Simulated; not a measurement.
`F/C=N\CF` + H₂O → `O/C=N/CF` + H–F at 700 K and 1 bar (formal hydrolysis of a C–F bond).

Calculated with an electronic-structure code (gas phase, PBE0-D4/def2-TZVP geometries, no zero-point term in ΔE). CCSD(T)/CBS is the MP2 limit (def2-TZVPP, def2-QZVPP) plus CCSD(T) − MP2 in def2-TZVPP, frozen cores. This one scheme is used for every species. Double bonds are as drawn, so ΔE can hold a change between cis and trans. One conformer a species, not always the lowest.

```tsv
species	CCSD(T)/CBS energy (Eh)	H − E (kJ/mol)	S (J/(mol·K))
`F/C=N\CF`	-332.15645	199.3	385.3
H₂O	-76.37941	80.5	218.4
`O/C=N/CF`	-308.15677	237.5	391.3
H–F	-100.39570	45.2	198.5
```

H − E and S are ideal-gas, rigid-rotor, harmonic terms from PBE0-D4/def2-TZVP, for one conformer and one mirror image of each species. 1 Eh = 2625.50 kJ/mol, R = 8.31446 J/(mol·K).

By hand: ΔE, ΔH, ΔS and ΔG.

ΔE = (-308.15677) + (-100.39570) − (-332.15645) − (-76.37941) = -0.01661 Eh = -43.6 kJ/mol. Δ(H − E) = 237.5 + 45.2 − 199.3 − 80.5 = 2.9, so ΔH = -40.7 kJ/mol. ΔS = 391.3 + 198.5 − 385.3 − 218.4 = -13.9 J/(mol·K). ΔG = -40.7 − 700 × (-13.9)/1000 = -31.0 kJ/mol.

By hand: the equilibrium constant, and the temperature at which ΔG would vanish if ΔH and ΔS stayed fixed.

log₁₀ K = −ΔG/(RT ln 10) = 2.3. ΔG = 0 at ΔH/ΔS = 2928 K, far beyond where these terms or the molecules hold.

The number of gas molecules stays the same, so ΔS is small and ΔH decides. A doubt of 5 kJ/mol in ΔE shifts log₁₀ K by 0.4 here. Other conformers and mirror images would add mixing entropy, several J/(mol·K) or more a flexible species. These are equilibria of isolated gas molecules and say nothing of rates. Largest T1 diagnostic: 0.013 (customary marks: 0.02 for closed shells, 0.045 for open ones).

Wall-clock times of runs on species here (2 to 9 atoms): PBE0-D4/def2-TZVPP single point (4 runs), 0.15 to 3.2 s each; PBE0-D4/def2-TZVP relaxation (4 runs), 0.76 to 29 s each; MP2/def2-QZVPP single point (2 runs), 12 to 23 s each; PBE0-D4/def2-TZVP vibrational analysis (4 runs), 0.8 s to 2.2 min each. They ran on 2 threads of AMD EPYC 9B14 or Arm Neoverse V1 (where recorded). Some hosts were shared, so the times are rough. The program was a development build.
